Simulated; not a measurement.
Reaction (formal exchange of groups at a C–N bond): `CCCNC` + `CCC` → `CCCCCC` + CH₃NH₂

Calculated with an electronic-structure code (gas phase, PBE0-D4/def2-TZVP geometries, no zero-point term in ΔE). CCSD(T)/CBS is the MP2 limit (def2-TZVPP, def2-QZVPP) plus CCSD(T) − MP2 in def2-TZVPP, frozen cores. DFT in def2-TZVPP. One conformer a species, not always the lowest.

```csv
level,ΔE (eV)
PBE,-0.10
r2SCAN,-0.13
```

Problem. What does CCSD(T)/CBS give? (An estimate is asked.)

Solution. Computed: -0.19 eV. The listed levels differ from it by 0.09, 0.06 eV.

Largest T1 diagnostic among the species: 0.009.

The D4 term adds −0.05 eV with B3LYP and −0.03 eV with PBE0; it sums over pairs of atoms, weighted by their polarisabilities, and B3LYP, whose exchange is more repulsive, gets the larger term. In def2-TZVPP, CCSD(T) changes the Hartree–Fock value by −0.09 eV (the triples alone add −0.01 eV) and MP2 changes it by −0.11 eV.

B3LYP here is the variant with VWN-RPA as its local correlation; programs differ in this.

CCSD(T)/CBS has its own doubt, a few kJ/mol and more with outer-core shells, so smaller differences from it don't rank the levels.

Wall times of runs on species here: PBE0-D4/def2-TZVP vibrational analysis (3 runs), 25 s to 2.6 min each. They ran on 2 to 4 threads of Intel Xeon Platinum 8581C (where recorded). Some shared hosts; development build.
